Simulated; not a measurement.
A run for the program: R-wB97X-V/def2-TZVPPD on NH3 (SMILES N). Files ending in .json are basis or fitting sets from the Basis Set Exchange.

Input:
```yaml
crystal:
  periodic: [false, false, false]
  atoms:
    - {symbol: N, position_ang: [0.32518778, -0.61127628, 3.56927136]}
    - {symbol: H, position_ang: [-0.00626408, -1.54984154, 3.37537292]}
    - {symbol: H, position_ang: [1.28532462, -0.68192429, 3.88685659]}
    - {symbol: H, position_ang: [-0.22638227, -0.24281294, 4.33617965]}
basis:
  gaussian:
    orbitals: def2-TZVPPD.json
hamiltonian:
  xc: {name: wB97X-V}
scf: {lower_state_search: off}
```

The head of its log:

```
WARN dft: RAYON_NUM_THREADS=1 ignored (pool sized by the plan → 1); use --threads N
Functional definition: wB97X-V
these checks for a lower state are left out or cut short: stability, starts, cluster_reference, orbital_swaps, neighbouring_geometries, increment
integrals: 0.01 GiB planned
356 factors; their error is unknown
integrals: 0.05 GiB planned
117 factors; integrals over basis functions are off by at most 5.8e-6 eV
mean field: 0.20 GiB planned
mean field evaluation 1: about -1535.8204 eV, gradient 4.3e1 eV
mean field evaluation 2: about -1536.3345 eV, gradient 3.9e1 eV
```

Problem. Give the final energy of this run.

Solution. -56.5639 hartree.
